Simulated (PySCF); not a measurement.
**Frontier orbitals and the lowest excitations**

Methyl propiolate, C4H4O2.
Cartesian coordinates in Å at the PBE0-D3(BJ)/def2-SVP level; atoms count from 1:
```xyz
10
C4H4O2 angstrom
C      2.8969    0.2552   -0.0599
C      1.6951    0.3406    0.0522
C      0.2602    0.5246    0.1873
O     -0.2894    1.5933    0.1511
O     -0.3619   -0.6418    0.3573
C     -1.7715   -0.5681    0.4989
H      3.9641    0.1743   -0.1643
H     -2.2297   -0.1150   -0.3925
H     -2.1191   -1.5998    0.6227
H     -2.0448    0.0367    1.3759
```

Computed, not measured: PySCF 2.14.0, density-fitted response routines, TDDFT PBE0/def2-SVPD, vertical, gas phase, core orbitals frozen in the response.

Kohn–Sham orbitals with the atoms that hold most of them (Löwdin shares over 4%, at most four atoms; ? is withheld):

| orbital | ε (eV) | atoms |
| --- | --- | --- |
| HOMO-3 | -9.25 | O4 30%, C2 26%, C1 22%, C3 9% |
| HOMO-2 | -9.23 | O5 44%, O4 26%, C6 11%, C3 7% |
| HOMO-1 | -8.84 | ? |
| HOMO | ? | O4 42%, C1 23%, C2 22%, O5 6% |
| LUMO | -1.45 | ? |
| LUMO+1 | 0.39 | C1 34%, C2 31%, H7 10%, O4 5% |
| LUMO+2 | 0.69 | C6 24%, C3 16%, C1 12%, O5 11% |

(1) Which atoms hold the LUMO, and with what shares?

(2) Which atoms hold the HOMO-1, and with what shares?

(3) What is the HOMO energy, and the HOMO–LUMO gap?

## Answers

(1) C1 (bonded to C and H) 23%; C3 (bonded to C and 2 O) 22%; O4 (bonded to C) 21%; C2 (bonded to 2 C) 18%. By element: carbon 63% or more, oxygen 21% or more.

(2) C2 (bonded to 2 C) 40%; C1 (bonded to C and H) 40%; O4 (bonded to C) 8%; C3 (bonded to C and 2 O) 6%. By element: carbon 86% or more, oxygen 8% or more.

(3) ε(HOMO) = -8.38 eV; the gap is 6.93 eV (0.2548 hartree).

Q: How does S1 compare with the orbital gap of 6.93 eV?

A: S1 is at 4.92 eV (f = 0.0000), 2.01 eV below the gap, made of HOMO→LUMO (98%). 

Q: One configuration dominates each of S1, S3 and S5. Which, and how do the shares of the two leading atoms of either orbital change from the occupied to the empty one?

A: 
- S1 (4.92 eV, f 0.0000), HOMO→LUMO (98%): O4 42% → 21%, C1 23% → 23%, C3 at most 7% → 22%
- S3 (6.11 eV, f 0.082), HOMO-1→LUMO (74%): C2 40% → 18%, C1 40% → 23%, C3 6% → 22%
- S5 (7.03 eV, f 0.0001), HOMO-1→LUMO+1 (92%): C2 40% → 31%, C1 40% → 34%

On one thread of an Arm Neoverse V1 (shared host), this took 1.8 min.

One conformer stands for the species.
